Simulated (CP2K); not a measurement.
# DFTB2 run of CH4N (SMILES [CH2]N)

What is the vertical ionisation energy of CH4N at DFTB2? 

Program for the calculation: CP2K 2026.2.

6 further runs of the same task are left out: 4 that didn't finish, 2 set aside as unsound or not needed.

### Step 1. Starting point

The species is CH4N (6 atoms), meant as a doublet with charge 0. SMILES: `[CH2]N`. The coordinates come from a PBE0-D4/def2-TZVP relaxation. This is one conformer, not always the lowest.

Bond lengths: C1–N2 1.386 Å, C1–H3 1.082 Å, C1–H4 1.082 Å, N2–H5 1.008 Å, N2–H6 1.008 Å. Angles: C1–N2–H5 115.5°, C1–N2–H6 115.5°, N2–C1–H3 116.9°, N2–C1–H4 116.8°, H5–N2–H6 111.4°, H3–C1–H4 118.6°.

### Step 2. The energy at DFTB2

File molecule.xyz:

```xyz
6

C     -0.319900    -0.571400    -0.195400
N      0.368400     0.544400     0.254100
H     -1.285500    -0.763000     0.252600
H      0.275200    -1.412900    -0.523600
H      1.200400     0.778600    -0.264400
H     -0.196500     1.360300     0.430400
```

File molecule.inp:

```
&global
    project_name molecule
    run_type ENERGY
    print_level MEDIUM
&end global

&force_eval
    method QUICKSTEP
    &dft
        multiplicity 2
        uks T
        ! Quickstep
        &qs
            method DFTB
            eps_default 1.0E-10
            &dftb
                self_consistent T
                &parameter
                    param_file_path DFTB/scc
                    param_file_name scc_parameter
                    uff_force_field uff_table
                &end parameter
            &end dftb
        &end qs
        ! isolated system
        &poisson
            periodic NONE
            poisson_solver ANALYTIC
        &end poisson
        ! self-consistent field
        &scf
            scf_guess ATOMIC
            eps_scf 1.0E-06
            max_scf 40
            &ot
                minimizer CG
                preconditioner FULL_SINGLE_INVERSE
            &end ot
            &outer_scf
                eps_scf 1.0E-06
                max_scf 10
            &end outer_scf
        &end scf
        &print
            &moments
                periodic F
                reference COM
                max_moment 1
            &end moments
            &mo_cubes
                nlumo 3
                nhomo -1
                write_cube F
            &end mo_cubes
            &hirshfeld OFF
            &end hirshfeld
        &end print
    &end dft
    ! atoms, cell and kinds
    &subsys
        &cell
            abc 18.5 18.8 17
            periodic NONE
        &end cell
        &topology
            coord_file_name molecule.xyz
            coord_file_format XYZ
            &center_coordinates
            &end center_coordinates
        &end topology
    &end subsys
&end force_eval
```

Command:

```
$ OMP_NUM_THREADS=1 cp2k.psmp -i molecule.inp -o molecule.out
```

The log of the run:

```text
CP2K| version string:                                       CP2K version 2026.2
[...]
 GLOBAL| Method name                                                        CP2K
[...]
 GLOBAL| Run type                                                         ENERGY
[...]
                             - Atoms:                                          6
[...]
                             - Spherical basis functions:                     12
[...]
 Number of electrons:                                                          7
[...]
     1 OT CG       0.80E-01    0.0     0.21949540        -4.3787635144 -4.38E+00
[...]
    16 OT CG       0.24E+00    0.0     0.00000097        -5.5027685894 -1.08E-10
  *** SCF run converged in    16 steps ***
[...]
 TB_DIPOLE| Moment [Debye]          0.50151489       1.14953364       0.04598527
 TB_DIPOLE| Derivative [a.u.]       0.00000000       0.00000000       0.00000000
 *** WARNING in qs_scf_post_tb.F:608 :: Printing of MO cube files not ***
 *** implemented for TB methods.                                      ***
 ENERGY| Total FORCE_EVAL ( QS ) energy [hartree]             -5.502768589445708
[...]
```

Run time: 1.4 s. Hardware: 1 thread of AMD EPYC 7R43 (Zen 3), shared host; peak memory 0.18 GiB.

### Step 3. The singlet cation

molecule.xyz is that of step 2.

File calc.inp:

```
&FORCE_EVAL
 METHOD QUICKSTEP
 &DFT
  CHARGE 1
  ! Quickstep
  &QS
   METHOD DFTB
   EPS_DEFAULT 1.0E-10
   &DFTB
    SELF_CONSISTENT T
    &PARAMETER
     PARAM_FILE_PATH DFTB/scc
     PARAM_FILE_NAME scc_parameter
     UFF_FORCE_FIELD uff_table
    &END PARAMETER
   &END DFTB
  &END QS
  &POISSON
   PERIODIC NONE
   POISSON_SOLVER ANALYTIC
  &END POISSON
  &SCF
   SCF_GUESS ATOMIC
   EPS_SCF 1.0E-06
   MAX_SCF 40
   &OT
    MINIMIZER CG
    PRECONDITIONER FULL_SINGLE_INVERSE
   &END OT
   &OUTER_SCF
    EPS_SCF 1.0E-06
    MAX_SCF 10
   &END OUTER_SCF
  &END SCF
  ! extra output
  &PRINT
   &MOMENTS
    PERIODIC F
    REFERENCE COM
    MAX_MOMENT 1
   &END MOMENTS
   &MO_CUBES
    NLUMO 3
    NHOMO -1
    WRITE_CUBE F
   &END MO_CUBES
   &HIRSHFELD OFF
   &END HIRSHFELD
  &END PRINT
 &END DFT
 ! atoms, cell and kinds
 &SUBSYS
  &CELL
   ABC 18.5 18.8 17
   PERIODIC NONE
  &END CELL
  &TOPOLOGY
   COORD_FILE_NAME molecule.xyz
   COORD_FILE_FORMAT XYZ
   &CENTER_COORDINATES
   &END CENTER_COORDINATES
  &END TOPOLOGY
 &END SUBSYS
&END FORCE_EVAL
&GLOBAL
 PROJECT_NAME calc
 RUN_TYPE ENERGY
 PRINT_LEVEL MEDIUM
&END GLOBAL
```

Command:

```
$ OMP_NUM_THREADS=1 cp2k.psmp -i calc.inp -o calc.out
```

The log of the run:

```text
CP2K| version string:                                       CP2K version 2026.2
[...]
 GLOBAL| Method name                                                        CP2K
[...]
 GLOBAL| Run type                                                         ENERGY
[...]
                             - Atoms:                                          6
[...]
                             - Spherical basis functions:                     12
[...]
 Number of electrons:                                                         12
[...]
     1 OT CG       0.80E-01    0.0     0.42245994        -4.0169741913 -4.02E+00
[...]
    22 OT CG       0.10E+00    0.0     0.00000052        -5.2385224740 -4.04E-12
  *** SCF run converged in    22 steps ***
[...]
 TB_DIPOLE| Moment [Debye]         -0.14568579       0.14889837      -0.41761289
 TB_DIPOLE| Derivative [a.u.]       0.00000000       0.00000000       0.00000000
 *** WARNING in qs_scf_post_tb.F:608 :: Printing of MO cube files not ***
 *** implemented for TB methods.                                      ***
 ENERGY| Total FORCE_EVAL ( QS ) energy [hartree]             -5.238522473959028
[...]
```

Run time: 1.3 s. Hardware: 1 thread of AMD EPYC 7R43 (Zen 3), shared host; peak memory 0.18 GiB.

### Step 4. Results

At DFTB2:

| quantity | value |
| --- | --- |
| doublet CH4N: total energy | -5.50277 Eh |
| doublet CH4N: dipole moment (from atomic charges alone) | 1.26 D |
| singlet cation: total energy | -5.23852 Eh |
| vertical ionisation energy (to the singlet cation) | 7.191 eV |

**Reading.** The vertical ionisation energy comes to 7.19 eV (694 kJ/mol). Only the singlet of the ionised species was computed; a triplet could lie lower. The dipole (doublet CH4N) comes from point charges on the atoms alone, without atomic dipoles, so it is partial.
